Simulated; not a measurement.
Molecule: NO, charge -1, multiplicity 3. 
Structure (B3LYP-D3(BJ)/def2-TZVP minimum search):
```
N
O 1 1.2666
```
Charge -1, spin multiplicity 3.

Basis-set convergence of Hartree-Fock and MP2 correlation energies (hartree) with the program. Correlated levels leave the core frozen; radicals and triplets are spin-unrestricted; no spin-orbit term is included. Non-relativistic. This anion needs diffuse functions, which these sets lack.

| basis | functions | E(HF) | E(corr, MP2) |
|---|---|---|---|
| cc-pVDZ | 28 | -129.22045 | -0.30549 |
| cc-pVTZ | 60 | -129.26971 | -0.39695 |
| cc-pVQZ | 110 | -129.28578 | -0.43123 |
| cc-pV5Z | 182 | ___ | ___ |

Fill in the missing entries.


- cc-pV5Z, E(HF): -129.29241
- cc-pV5Z, E(corr, MP2): -0.44642
